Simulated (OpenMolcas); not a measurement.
# UHF/STO-3G run of BF2H (ac1l3f57)

Aim: the energy of BF2H (ac1l3f57). 

The results are computed with OpenMolcas 26.06.

### 1 The system as given

The species is BF2H (4 atoms), typed as a singlet with charge 0. As SMILES, `FBF`. The start is not the relaxed shape.

Bond lengths: B2–F3 1.313 Å, B2–H4 1.191 Å. Angles: F3–B2–H4 121.0°. A long contact: F1–B2 1.970 Å.

### 2 The energy at UHF/STO-3G

The input, struct.xyz:

```xyz
4

F      1.732389     0.700845    -0.555446
B     -0.001900    -0.031000     0.025200
F     -1.095400     0.528700    -0.438900
H     -0.057000    -0.954600     0.775600
```

The input, step1.inp:

```
&GATEWAY
BasLib
$CurrDir
Coord
struct.xyz
Basis
STO-3G
Group
NoSym
&SEWARD
&SCF
UHF
Scramble
0.25
PrOrbitals
1 1
```

The basis set STO-3G is read from a file made from the Basis Set Exchange's data (not shown).

Run with:

```bash
export MOLCAS_MEM=1860
pymolcas step1.inp > step1.log
```

Standard output:

```text
--- Start Module: gateway ---

                                              &GATEWAY

                       available to each process: 1.9 GB of memory, 1 thread

 Basis Set     1 Label: F.STO-3G
 Basis set is read from library:.
 basistype.tbl is not found

 Basis Set     2 Label: B.STO-3G
 Basis set is read from library:.
 basistype.tbl is not found

 Basis Set     3 Label: F.STO-3G
 Basis set is read from library:.
 basistype.tbl is not found

 Basis Set     4 Label: H.STO-3G
 Basis set is read from library:.
 basistype.tbl is not found

++    Symmetry information:
      ---------------------

                    Character Table for C1

                             E
                    a        1  x, y, xy, Rz, z, xz, Ry, yz, Rx, I
--

++    Basis set information:
      ----------------------

      Basis set label: F.STO-3G.........

      Electronic valence basis set:
      ------------------
      Associated Effective Charge   9.000000 au
      Associated Actual Charge      9.000000 au
      Nuclear Model: Point charge

      Shell  nPrim  nBasis  Cartesian Spherical Contaminant
         s       6       2        X
         p       3       1        X

      Basis set label: B.STO-3G.........

      Electronic valence basis set:
      ------------------
      Associated Effective Charge   5.000000 au
      Associated Actual Charge      5.000000 au
      Nuclear Model: Point charge

      Shell  nPrim  nBasis  Cartesian Spherical Contaminant
         s       6       2        X
         p       3       1        X

      Basis set label: F.STO-3G.........

      Electronic valence basis set:
      ------------------
      Associated Effective Charge   9.000000 au
      Associated Actual Charge      9.000000 au
      Nuclear Model: Point charge

      Shell  nPrim  nBasis  Cartesian Spherical Contaminant
         s       6       2        X
         p       3       1        X

[... 103 lines left out ...]
      Nuclear repulsion energy =   51.45980451
[... 43 lines left out ...]
++ Convergence information
                               UHF SCF        iterations: Energy and convergence statistics
[... 28 lines left out ...]
       Convergence after  24 Iterations
[... 3 lines left out ...]
 *                                             SCF/KS-DFT Program, Final results                                             *
 *                                                       Final Results                                                       *
[... 57 lines left out ...]
                            F1                      B2                      F3                      H4
                     alpha        beta       alpha        beta       alpha        beta       alpha        beta
      1s           1.9919      1.9919      1.4934      1.4934      1.9657      1.9657      0.5236      0.5236
      2px          0.7014      0.7014      0.2976      0.2976      0.8196      0.8196      0.0000      0.0000
      2pz          0.9613      0.9613      0.2268      0.2268      0.8943      0.8943      0.0000      0.0000
[... 4 lines of this table left out ...]
      Charge           -0.1963                  0.4019                 -0.1584                 -0.0472

      Total electronic charge=   24.000000

      Total            charge=   -0.000000
--

++    Molecular orbitals:
      -------------------

      Title: Natural orbitals

      Molecular orbitals for symmetry species 1: a

          Orbital            1         2         3         4         5         6         7         8         9        10
          Energy          -26.0281  -25.8146   -7.5040   -1.5610   -1.3372   -0.6874   -0.6059   -0.5576   -0.5239   -0.3927
          Occ. No.          2.0000    2.0000    2.0000    2.0000    2.0000    2.0000    2.0000    2.0000    2.0000    2.0000

          Orbital           11        12        13        14        15        16
          Energy           -0.3732   -0.3524    0.2951    0.2510    0.6783    0.7274
          Occ. No.          2.0000    2.0000    0.0000    0.0000    0.0000    0.0000

--

++    Molecular properties:
      ---------------------

      Charge (e):
                      =   -0.0000
      Dipole Moment (debye):
      Origin of the operator (angstrom)=    0.2404    0.4410   -0.3565
                   X= -1.3831E+00               Y= -7.0423E-01               Z=  5.6115E-01           Total=  1.6504E+00
      Quadrupole Moment (debye*angstrom):
      Origin of the operator (angstrom)=    0.2404    0.4410   -0.3565
                  XX= -1.6903E+01              XY=  1.5140E-02              XZ= -5.0126E-02              YY= -1.3320E+01
                  YZ=  7.9919E-01              ZZ= -1.2987E+01
      In traceless form (debye*angstrom)
                  XX= -3.7491E+00              XY=  2.2711E-02              XZ= -7.5189E-02              YY=  1.6250E+00
                  YZ=  1.1988E+00              ZZ=  2.1241E+00
--

--- Stop Module: scf /rc=_RC_ALL_IS_WELL_ ---

.##################.
.# Happy landing! #.
.##################.

    Timing: Wall=1.75 User=1.36 System=0.38
```

Wall time 2 s (1 thread of Arm Neoverse V1, shared host); peak memory 0.37 GiB.

### 3 Summary of results

At UHF/STO-3G:

| quantity | value |
| --- | --- |
| total energy | -220.94654 Eh |
| dipole moment | 1.65 D |
| HOMO energy | -8.87 eV |
| LUMO energy | 6.83 eV |
| HOMO–LUMO gap | 15.70 eV |

The run may have ended on a state above the lowest.
